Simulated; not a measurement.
Input file:

```yaml
crystal:
  periodic: [false, false, false]
  atoms:
    - { symbol: B, position_ang: [0.011531, -0.188191, 0.029426] }
    - { symbol: F, position_ang: [0.007222, 0.1301, 1.543214] }
    - { symbol: H, position_ang: [1.060358, 0.111094, -0.466313] }
    - { symbol: H, position_ang: [-1.059454, 0.043298, -0.455096] }
    - { symbol: Cl, position_ang: [0.075963, -2.165789, 0.54152] }
    - { symbol: H, position_ang: [0.041679, -1.045214, 1.61885] }
basis:
  gaussian: { orbitals: def2-SVP }
hamiltonian:
  xc: b3lyp
  dispersion: d4
md:
  timestep: 0.5
  n_steps: 200
  ensemble: nve
  temperature: 300.0
  initial_velocities: maxwell_boltzmann
  seed: 5462
```

Command:

```bash
$ dft run input.yaml --threads 1 --pin off --max-ram 2048MiB --backend cpu --events-out ev --progress --plain --runs-dir out
```

Hardware: 1 thread of Arm Neoverse V2, with other jobs on the host.

Q: Roughly how long does this run take, and how much memory?

A: 4.2 min, with a peak of 0.11 GiB, for 201 ionic steps.
